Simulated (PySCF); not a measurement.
Unknown compound

An unknown has the formula C3H6N2. Its calculated NMR data are:

1H NMR (600 MHz, computed): δ 2.66 (s, 6H).

13C{1H} NMR (computed): δ 123.1 (C), 42.9 (CH3, 2C).

[PySCF 2.14: shieldings: GIAO B97-2/pcSseg-2; PBE0-D3(BJ)/def2-TZVP structure; one computed conformer; averaged over atoms made equivalent by symmetry, fast rotation or ring inversion; no solvent model; non-relativistic]

Shifts are taken against calculated references (same method and geometry level): TMS for 1H (31.64 ppm), 13C (185.38 ppm).

Propose a structure and justify it.

Answers


1. The formula gives 2 degrees of unsaturation (no ring in the answer).
2. 2 carbon signals for 3 carbons: some carbons are equivalent by symmetry or fast rotation.
3. Carbon types of the structure: 1 × C, 2 × CH3, which accounts for all hydrogens.
4. δC 123.1: nitrile carbon; this is the usual window of a C≡N carbon, which has no attached hydrogen.
5. δC 42.9: methyl carbon bonded to N; pulled downfield by the heteroatom.
6. δH 2.66: hydrogen on a methyl carbon bonded to N; its carbon carries N, hence the downfield position.

The compound is `CN(C)C#N`.

This is the structure that produced the data.

Shifts are as computed. Against solution values, carbons near 30 ppm lie about +3 ppm off and those near 130 ppm about +7 ppm. Of 1211 compounds with measured shifts, 218 miss one by over three times the rms of a fit or turn the order of signals round; such compounds aren't used in these exercises.

The B97-2/pcSseg-2 NMR shielding run behind this (11 atoms in its input) needed 15 s on one thread of AMD EPYC 9R45, with a peak memory of 0.95 GiB. The host was shared with other jobs.
